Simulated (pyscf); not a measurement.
Routes from `[CH3][CH2][ZnH]` + `[NH3]`

Candidate steps break at most two bonds and form at most two. Each was searched with GFN2-xTB (tblite) first. Optimised with ωB97X-D3(BJ)/def2-SVP in PySCF. Energies: ωB97M-D3(BJ)/def2-TZVP, kcal/mol, from the separated reactants, singlet surface; ΔG‡ with ideal gas, 1 atm, RRHO with modes under 100 cm⁻¹ raised to 100, one conformer, R ln 2 for chiral ones without a mode under 150 cm⁻¹.

```tsv
products	type	ΔE‡	ΔE	ΔG‡ 298 K	ΔG‡ 900 K	ν‡ (cm⁻¹)
H₃C–CH₃ + H₂N–ZnH	four-centre exchange	26.0	-12.3	33.5	52.8	1582i
H₃C–CH₂–ZnH + NH₃	four-centre exchange	50.5	0.0	61.1	78.7	587i
```

Row 1: On the reactant side the descent ends in an adduct with a N–Zn contact (not fully relaxed), 12.4 kcal/mol under the separated species and 37.4 kcal/mol under the saddle at ωB97X-D3(BJ)/def2-TZVP. 

Candidates for which no direct saddle was found, with how the search ended (this doesn't prove that none exists):
- H₃C–CH₂–Zn–NH₂ + H₂: saddle search did not fully converge, but reached a point with one imaginary mode (1360i cm⁻¹) about as high as row 1's saddle at ωB97X-D3(BJ)/def2-SVP, so this route may compete with row 1

Plain bond fissions and candidates not yet searched are not listed, and one of them may be faster. Each barrier is that of the saddle found; lower ones may exist. Elements up to Kr have no core potential and no relativistic terms here.
